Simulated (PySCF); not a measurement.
Molecule: methyl propionate (C(CC)(=O)OC, C$_{4}$H$_{8}$O$_{2}$).

Geometry (Å), atoms numbered from 1 in this order:
```xyz
14

C    -2.237    0.213   -0.598
C    -1.076   -0.531    0.046
C     0.246    0.155   -0.212
O     0.408    1.163   -0.843
O     1.249   -0.523    0.369
C     2.551    0.021    0.203
H    -2.093    0.278   -1.673
H    -2.299    1.225   -0.206
H    -3.174   -0.301   -0.397
H    -1.003   -1.550   -0.339
H    -1.208   -0.602    1.128
H     3.229   -0.647    0.728
H     2.598    1.027    0.625
H     2.808    0.072   -0.857
```

Frames of a GFN2-xTB Langevin trajectory at 300 K; GIAO PBE0/pcSseg-1 shieldings in PySCF 2.14.0 with density-fitted response routines, gas phase, non-relativistic; equivalent atoms averaged within each frame.

δ = σ(ref) − σ, references computed at the same level: ¹³C (186.93 ppm), ¹H (31.72 ppm) vs TMS; ¹⁷O (336.08 ppm) vs H2O. The references are static minima.

Question: How do the shifts (ppm) fluctuate along the trajectory?

Answer: 
```csv
time (fs),C3,C6,C2,C1,O4,O5,H12/H13/H14,H10/H11,H7/H8/H9
optimised geometry,181.2,53.6,30.3,10.6,438.6,187.1,3.85,2.34,1.12
250,184.4,50.1,29.3,9.7,467.8,196.0,4.17,1.82,0.85
425,197.7,56.3,36.1,18.4,474.1,208.5,4.11,2.56,1.88
625,175.4,47.3,34.4,14.1,412.2,178.6,4.06,3.03,1.43
800,184.7,46.0,36.7,13.3,480.5,177.2,3.63,3.12,1.43
1000,175.2,53.9,35.9,18.0,429.6,185.0,4.79,3.01,1.28
mean of frames,183.5,50.7,34.5,14.7,452.8,189.1,4.15,2.71,1.37
standard deviation,9.2,4.3,3.0,3.6,30.1,13.1,0.42,0.54,0.37
```

5 frames give an uncertainty of the mean of about the standard deviation over 2.2 at best, since frames this close in time may not be independent; classical motion lacks zero-point vibration, and the reference would need the same averaging.

Time and hardware: 6 timed runs behind this (PBE0/pcSseg-1 NMR shielding; inputs of 14 atoms) took 7.8 to 8.8 s of wall time each (median 7.8 s), on one thread of Intel Xeon 6975P-C (where recorded). Some hosts were shared, so the times are rough.
